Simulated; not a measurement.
```yaml
crystal:
  periodic: [false, false, false]
  atoms:
    - {symbol: O, position_ang: [-0.346496, 0.520564, -1.514176]}
    - {symbol: C, position_ang: [0.634343, 0.747978, -0.559815]}
    - {symbol: S, position_ang: [1.340630, -0.751743, 0.213001]}
    - {symbol: P, position_ang: [-0.229028, -1.505027, 1.375132]}
    - {symbol: H, position_ang: [-1.121498, 0.153838, -1.077245]}
    - {symbol: H, position_ang: [1.477891, 1.518692, -0.767420]}
    - {symbol: H, position_ang: [1.477891, 1.218692, -1.067420]}
    - {symbol: H, position_ang: [-1.271542, -1.541473, 0.404387]}
    - {symbol: H, position_ang: [-0.686737, -0.289528, 1.958556]}
basis:
  gaussian: {orbitals: "6-31G*"}
hamiltonian: {xc: {name: rPW86-PBE}}
```

```sh
$ dft run in.yaml --threads 2 --pin off --events-out ev --progress --plain --max-ram 4352MiB
```

It prints (some lines left out):

```
Functional definition: rPW86-PBE
950 factors; their error is unknown
mean field evaluation 1: about -23296.9265 eV, gradient 4.8e1 eV
mean field evaluation 2: about -23250.6241 eV, gradient 1.3e2 eV
mean field evaluation 4: about -23301.4240 eV, gradient 8.6e0 eV
mean field evaluation 8: about -23301.6292 eV, gradient 2.8e-1 eV
mean field evaluation 16: about -23301.5772 eV, gradient 1.0e-3 eV
mean field -23301.57719842 eV, -856.3171676657 hartree, gradient 5.4e-5 eV, S^2 0.000000; 0 other end points of the search recorded, 0 dependent functions left out
reference -23301.57728020 eV, -856.3171706712 hartree; 25, 25 occupied and 53, 53 virtual orbitals, 950 factors
Total energy: -23301.57728020 eV, -856.3171706712 hartree
```

In this input one atom was put on top of another. Self-consistency was reached. The result belongs to that input, not to the molecule as meant.
